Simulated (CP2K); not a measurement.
**CH4SSi (SMILES C1[SiH2]S1) at CAM-QTP-01/ccGRB-D (core potential, ngrids 5)**

What is the energy difference between two shapes of CH4SSi at CAM-QTP-01/ccGRB-D (core potential, ngrids 5)? 

The calculation is run with CP2K 2026.2.

3 further runs of the same task are left out: 3 that didn't finish.

**1. The structure to begin with**

CH4SSi: 7 atoms, total charge 0, spin state singlet. SMILES: `C1[SiH2]S1`. The coordinates come from a GFN2-xTB relaxation.

Bond lengths: C1–Si2 1.871 Å, C1–S3 1.858 Å, Si2–S3 2.125 Å, C1–H4 1.081 Å, C1–H5 1.081 Å, Si2–H6 1.447 Å, Si2–H7 1.448 Å. Some angles: C1–Si2–S3 55.0°, Si2–C1–S3 69.5°, C1–S3–Si2 55.5°, C1–Si2–H6 117.6°, C1–Si2–H7 117.6°, S3–Si2–H6 115.5°, S3–Si2–H7 115.7°, Si2–C1–H4 121.0°, Si2–C1–H5 121.0°, S3–C1–H4 112.1°.

**2. Energy and one-electron properties at CAM-QTP-01/ccGRB-D (core potential, ngrids 5)**

Contents of molecule.xyz:

```xyz
7

C     -0.705880    -0.099430    -0.601500
Si     0.760390     0.265310     0.501600
S     -0.559360    -1.384420     0.732630
H     -0.568670    -0.520440    -1.587440
H     -1.620200     0.470280    -0.517580
H      0.616220     1.320930     1.480850
H      2.077510    -0.052240    -0.008550
```

Contents of run.inp:

```
&GLOBAL
    PROJECT run
    RUN_TYPE ENERGY_FORCE
    PRINT_LEVEL MEDIUM
&END
&FORCE_EVAL
    METHOD QUICKSTEP
    &DFT
        BASIS_SET_FILE_NAME BASIS_ccGRB_UZH
        POTENTIAL_FILE_NAME GTH_POTENTIALS
        &QS
            METHOD GAPW_XC
            EPS_DEFAULT 1.0E-10
        &END
        # plane-wave cutoff in Ry
        &MGRID
            CUTOFF 280
            REL_CUTOFF 40
            NGRIDS 5
        &END
        &POISSON
            PERIODIC NONE
            POISSON_SOLVER MULTIPOLE
        &END
        &SCF
            SCF_GUESS ATOMIC
            EPS_SCF 1.0E-07
            MAX_SCF 50
            &OT
                MINIMIZER CG
                PRECONDITIONER FULL_SINGLE_INVERSE
            &END
            &OUTER_SCF
                EPS_SCF 1.0E-07
                MAX_SCF 5
            &END
        &END
        &XC
            &XC_FUNCTIONAL
                &HYB_GGA_XC_CAM_QTP_01
                &END
            &END
            # exact exchange
            &HF
                FRACTION 1.0
                &SCREENING
                    EPS_SCHWARZ 1.0E-09
                &END
                &INTERACTION_POTENTIAL
                    POTENTIAL_TYPE MIX_CL
                    SCALE_COULOMB 0.23
                    SCALE_LONGRANGE 0.77
                    OMEGA 0.31
                &END
                &MEMORY
                    MAX_MEMORY 1050
                &END
            &END
        &END
        &LOCALIZE
            METHOD CRAZY
            OPERATOR BERRY
            EPS_LOCALIZATION 1.0E-5
            &PRINT
                &WANNIER_CENTERS
                    IONS+CENTERS T
                    FILENAME =centres.xyz
                &END
                &WANNIER_SPREADS
                    FILENAME =spreads.txt
                &END
            &END
        &END
        &PRINT
            &MOMENTS
                PERIODIC F
                REFERENCE COM
                MAX_MOMENT 2
            &END
            &MO_CUBES
                NLUMO 1
                NHOMO -1
                WRITE_CUBE F
            &END
            &LOWDIN ON
            &END
            &HIRSHFELD OFF
            &END
            &E_DENSITY_CUBE
                STRIDE 2 2 2
            &END
            &ELF_CUBE
                STRIDE 2 2 2
            &END
            &V_HARTREE_CUBE
                STRIDE 2 2 2
            &END
            &OVERLAP_CONDITION ON
            &END
        &END
    &END
    # structure
    &SUBSYS
        &CELL
            ABC 10.7 9.7 10.1
            PERIODIC NONE
        &END
        &TOPOLOGY
            COORD_FILE_NAME molecule.xyz
            COORD_FILE_FORMAT XYZ
            &CENTER_COORDINATES
            &END
        &END
        &KIND C
            BASIS_SET ccGRB-D-q4
            POTENTIAL GTH-PADE-q4
        &END
        &KIND Si
            BASIS_SET ccGRB-D-q4
            POTENTIAL GTH-PADE-q4
        &END
        &KIND S
            BASIS_SET ccGRB-D-q6
            POTENTIAL GTH-PADE-q6
        &END
        &KIND H
            BASIS_SET ccGRB-D-q1
            POTENTIAL GTH-PADE-q1
        &END
    &END
    &PRINT
        &FORCES ON
        &END
    &END
&END
```

Command:

```sh
$ OMP_NUM_THREADS=1 cp2k.psmp -i run.inp > run.out 2>&1
```

Output:

```text
CP2K| version string:                                       CP2K version 2026.2
[...]
 GLOBAL| Method name                                                        CP2K
[...]
 GLOBAL| Run type                                                   ENERGY_FORCE
[...]
 DFT| Spin restricted Kohn-Sham (RKS) calculation                            RKS
 DFT| Multiplicity                                                             1
[...]
 DFT| Charge                                                                   0
[...]
 FUNCTIONAL| HYB_GGA_XC_CAM_QTP_01:
[...]
 QS| Method:                                                             GAPW_XC
[...]
 QS| Density cutoff [a.u.]:                                                140.0
[...]
 QS| Relative density cutoff [a.u.]:                                        20.0
[...]
                             - Atoms:                                          7
[...]
                             - Spherical basis functions:                     59
[...]
 Number of electrons:                                                         18
[...]
     1 OT CG       0.80E-01    2.3     0.18471684       -20.4993561084 -2.05E+01
[...]
    35 OT CG       0.12E+00    1.4     0.00000009       -22.1693663716 -4.23E-13
  *** SCF run converged in    35 steps ***
[...]
  Overlap energy of the core charge distribution:               0.00000153454908
  Self energy of the core charge distribution:                -53.01844034159281
  Core Hamiltonian energy:                                     13.46240756691939
  Hartree energy:                                              23.90990831593281
  Exchange-correlation energy:                                 -2.99056861955020
  Hartree-Fock Exchange energy:                                -3.47024212686022
[...]
                     Mulliken Population Analysis
 #  Atom  Element  Kind  Atomic population                           Net charge
       1     C        1          4.158978                             -0.158978
       2     Si       2          3.737656                              0.262344
       3     S        3          6.176085                             -0.176085
       4     H        4          0.912074                              0.087926
       5     H        4          0.912802                              0.087198
       6     H        4          1.050551                             -0.050551
       7     H        4          1.051854                             -0.051854
 # Total charge                             18.000000                 -0.000000
[...]
  Dipole moment [Debye]
    X=  0.1102492E+01 Y=  0.1992015E+01 Z= -0.7535328E+00  Total=      2.3982122
  Quadrupole moment [Debye*Angstrom]
[...]
 HOMO - LUMO gap [eV] :   10.788001
[...]
 ENERGY| Total FORCE_EVAL ( QS ) energy [hartree]            -22.169366371647605
 FORCES| Atomic forces [hartree/bohr]
 FORCES|   Atom     x               y               z               |f|
 FORCES|      1  2.05189391E-02 -4.92890373E-03  2.44428650E-02   3.22920208E-02
 FORCES|      2 -2.59795033E-02 -1.65023549E-02 -1.03816884E-02   3.24814064E-02
 FORCES|      3  3.45490289E-03  3.06362619E-03  5.00524672E-04   4.64464039E-03
 FORCES|      4  5.87584560E-03 -7.29683147E-03 -2.10569126E-02   2.30469712E-02
 FORCES|      5 -1.75609721E-02  1.49358363E-02  2.78117681E-03   2.32207212E-02
 FORCES|      6  2.61332434E-03  9.46553031E-03  6.19533772E-03   1.16106820E-02
 FORCES|      7  1.10123259E-02  1.29039347E-03 -2.45273218E-03   1.13557180E-02
 FORCES| Sum    -6.51375354E-05  2.72962368E-05  2.85710310E-05
 FORCES| Total atomic force                                       7.61858706E-05
[...]
```

It also wrote centres.xyz:

```text
16
 Particles+Wannier centers. Iteration:1_0
  C         4.4154650000        4.7823150000        4.5017950000
 Si         5.8817350000        5.1470550000        5.6048950000
  S         4.5619850000        3.4973250000        5.8359250000
  H         4.5526750000        4.3613050000        3.5158550000
  H         3.5011450000        5.3520250000        4.5857150000
  H         5.7375650000        6.2026750000        6.5841450000
  H         7.1988550000        4.8295050000        5.0947450000
  X        -4.9147147254       -3.7372309947       -3.7437601402
  X        -3.7973544910       -4.7857361074       -4.8790553409
  X         5.0223027283       -4.5827694238        4.7835570463
  X         5.2119496662        4.0057297742       -4.1296668579
  X         4.2267382870        3.6196444056       -3.9192129444
  X         4.4251145624        4.1064461928       -4.9781196791
  X         3.8089958793       -4.5338605805        4.5675977154
  X         4.7549628741        3.0844446220       -4.4673416536
  X         4.5175834881        4.5018688195        3.8438041980
```

Wall time 91 s (1 thread of Arm Neoverse V1, shared host); peak memory 0.6 GiB.

Atomic charges (e):

| atom | Mulliken | Löwdin |
| --- | --- | --- |
| C1 | -0.159 | -0.188 |
| Si2 | +0.262 | +0.048 |
| S3 | -0.176 | +0.200 |
| H4 | +0.088 | +0.007 |
| H5 | +0.087 | +0.007 |
| H6 | -0.051 | -0.037 |
| H7 | -0.052 | -0.038 |

**3. The distorted shape**

molecule.xyz, as its differences from that of step 2:

```diff
@@ -2,3 +2,3 @@
 
-C     -0.705880    -0.099430    -0.601500
+C     -1.219113    -0.227099    -0.987614
 Si     0.760390     0.265310     0.501600
```

Contents of run.inp:

```
&GLOBAL
  PROJECT_NAME run
  RUN_TYPE ENERGY_FORCE
  PRINT_LEVEL MEDIUM
&END GLOBAL

&FORCE_EVAL
  METHOD QUICKSTEP
  &DFT
    BASIS_SET_FILE_NAME BASIS_ccGRB_UZH
    POTENTIAL_FILE_NAME GTH_POTENTIALS
    CHARGE 0
    MULTIPLICITY 1
    &QS
      METHOD GAPW_XC
      EPS_DEFAULT 1.0E-10
    &END QS
    &MGRID
      CUTOFF 280
      REL_CUTOFF 40
      NGRIDS 5
    &END MGRID
    &POISSON
      PERIODIC NONE
      POISSON_SOLVER MULTIPOLE
    &END POISSON
    &SCF
      SCF_GUESS ATOMIC
      EPS_SCF 1.0E-07
      MAX_SCF 50
      &OT ON
        MINIMIZER CG
        PRECONDITIONER FULL_SINGLE_INVERSE
      &END OT
      &OUTER_SCF
        EPS_SCF 1.0E-07
        MAX_SCF 5
      &END OUTER_SCF
    &END SCF
    &XC
      &XC_FUNCTIONAL
        &HYB_GGA_XC_CAM_QTP_01
        &END HYB_GGA_XC_CAM_QTP_01
      &END XC_FUNCTIONAL
      &HF
        FRACTION 1.0
        &SCREENING
          EPS_SCHWARZ 1.0E-09
          SCREEN_ON_INITIAL_P F
        &END SCREENING
        &INTERACTION_POTENTIAL
          POTENTIAL_TYPE MIX_CL
          SCALE_COULOMB 0.23
          SCALE_LONGRANGE 0.77
          OMEGA 0.31
        &END INTERACTION_POTENTIAL
        &MEMORY
          MAX_MEMORY 1050
        &END MEMORY
      &END HF
    &END XC
    &LOCALIZE
      METHOD CRAZY
      OPERATOR BERRY
      EPS_LOCALIZATION 1.0E-5
      &PRINT
        &WANNIER_CENTERS
          IONS+CENTERS T
          FILENAME =centres.xyz
        &END WANNIER_CENTERS
        &WANNIER_SPREADS
          FILENAME =spreads.txt
        &END WANNIER_SPREADS
      &END PRINT
    &END LOCALIZE
    &PRINT
      &MOMENTS
        PERIODIC F
        REFERENCE COM
        MAX_MOMENT 2
      &END MOMENTS
      &MO_CUBES
        NLUMO 1
        NHOMO -1
        WRITE_CUBE F
      &END MO_CUBES
      &LOWDIN ON
      &END LOWDIN
      &HIRSHFELD OFF
      &END HIRSHFELD
      &E_DENSITY_CUBE
        STRIDE 2 2 2
      &END E_DENSITY_CUBE
      &ELF_CUBE
        STRIDE 2 2 2
      &END ELF_CUBE
      &V_HARTREE_CUBE
        STRIDE 2 2 2
      &END V_HARTREE_CUBE
      &OVERLAP_CONDITION ON
      &END OVERLAP_CONDITION
    &END PRINT
  &END DFT
  &SUBSYS
    &CELL
      ABC [angstrom] 10.7 9.7 10.1
      PERIODIC NONE
    &END CELL
    &TOPOLOGY
      COORD_FILE_NAME molecule.xyz
      COORD_FILE_FORMAT XYZ
      &CENTER_COORDINATES
      &END CENTER_COORDINATES
    &END TOPOLOGY
    &KIND C
      BASIS_SET ccGRB-D-q4
      POTENTIAL GTH-PADE-q4
    &END KIND
    &KIND Si
      BASIS_SET ccGRB-D-q4
      POTENTIAL GTH-PADE-q4
    &END KIND
    &KIND S
      BASIS_SET ccGRB-D-q6
      POTENTIAL GTH-PADE-q6
    &END KIND
    &KIND H
      BASIS_SET ccGRB-D-q1
      POTENTIAL GTH-PADE-q1
    &END KIND
  &END SUBSYS
  &PRINT
    &FORCES ON
    &END FORCES
  &END PRINT
&END FORCE_EVAL
```

Command:

```sh
$ OMP_NUM_THREADS=1 cp2k.psmp -i run.inp > run.out 2>&1
```

Output, cut to the lines that bear on the results:

```text
CP2K| version string:                                       CP2K version 2026.2
[...]
 GLOBAL| Method name                                                        CP2K
[...]
 GLOBAL| Run type                                                   ENERGY_FORCE
[...]
 DFT| Spin restricted Kohn-Sham (RKS) calculation                            RKS
 DFT| Multiplicity                                                             1
[...]
 DFT| Charge                                                                   0
[...]
 FUNCTIONAL| HYB_GGA_XC_CAM_QTP_01:
[...]
 QS| Method:                                                             GAPW_XC
[...]
 QS| Density cutoff [a.u.]:                                                140.0
[...]
 QS| Relative density cutoff [a.u.]:                                        20.0
[...]
                             - Atoms:                                          7
[...]
                             - Spherical basis functions:                     59
[...]
 Number of electrons:                                                         18
[...]
     1 OT CG       0.80E-01    2.3     0.16687914       -20.5038689966 -2.05E+01
[...]
    38 OT CG       0.12E+00    1.4     0.00000009       -21.9943219337 -8.53E-13
  *** SCF run converged in    38 steps ***
[...]
  Overlap energy of the core charge distribution:               0.00005399343402
  Self energy of the core charge distribution:                -53.01844034159281
  Core Hamiltonian energy:                                     13.39495038983682
  Hartree energy:                                              24.05716338149004
  Exchange-correlation energy:                                 -2.94657481758854
  Hartree-Fock Exchange energy:                                -3.42392719787648
[...]
                     Mulliken Population Analysis
 #  Atom  Element  Kind  Atomic population                           Net charge
       1     C        1          4.266999                             -0.266999
       2     Si       2          3.727011                              0.272989
       3     S        3          6.195213                             -0.195213
       4     H        4          0.871503                              0.128497
[...]
 HOMO - LUMO gap [eV] :    8.617860
[...]
 ENERGY| Total FORCE_EVAL ( QS ) energy [hartree]            -21.994321933676069
[...]
```

It also wrote spreads.txt:

```text
9
1_0
     1      3.33302521      3.14056123
     2      3.34168376      3.15044471
     3      4.12219449      3.82842160
     4      7.04398321      6.19726307
     5      4.04223126      3.76437571
     6      4.06273114      3.76422076
     7      4.71534175      4.31787436
     8      2.30277411      2.21060258
     9      2.31911303      2.22542222
 Total    35.2830779608   32.5991862485
```

It took 98 s on 1 thread of Arm Neoverse V1, shared host; peak memory 0.6 GiB.

Atomic charges (e):

| atom | Mulliken | Löwdin |
| --- | --- | --- |
| C1 | -0.267 | -0.071 |
| Si2 | +0.273 | +0.110 |
| S3 | -0.195 | +0.154 |
| H4 | +0.128 | -0.053 |
| H5 | +0.128 | -0.054 |
| H6 | -0.034 | -0.043 |
| H7 | -0.034 | -0.044 |

**4. Results**

At CAM-QTP-01/ccGRB-D (core potential, ngrids 5):

| quantity | value |
| --- | --- |
| first shape: total energy | -22.16937 Eh |
| first shape: dipole moment | 2.40 D |
| first shape: HOMO energy | -9.32 eV |
| first shape: LUMO energy | 1.47 eV |
| first shape: HOMO–LUMO gap | 10.79 eV |
| first shape: largest force on an atom | 1.670 eV/Å |
| distorted shape: total energy | -21.99432 Eh |
| distorted shape: dipole moment | 3.23 D |
| distorted shape: HOMO energy | -8.94 eV |
| distorted shape: LUMO energy | -0.32 eV |
| distorted shape: HOMO–LUMO gap | 8.62 eV |
| distorted shape: largest force on an atom | 10.306 eV/Å |
| energy change with the atoms displaced | 4.763 eV |

What this shows: With the atoms displaced the energy rises by 4.76 eV (110 kcal/mol). The first shape isn't relaxed at this level, so the change isn't measured from a minimum. The largest force (first shape) is 1.67 eV/Å: the shape isn't a stationary point for this species at this level.
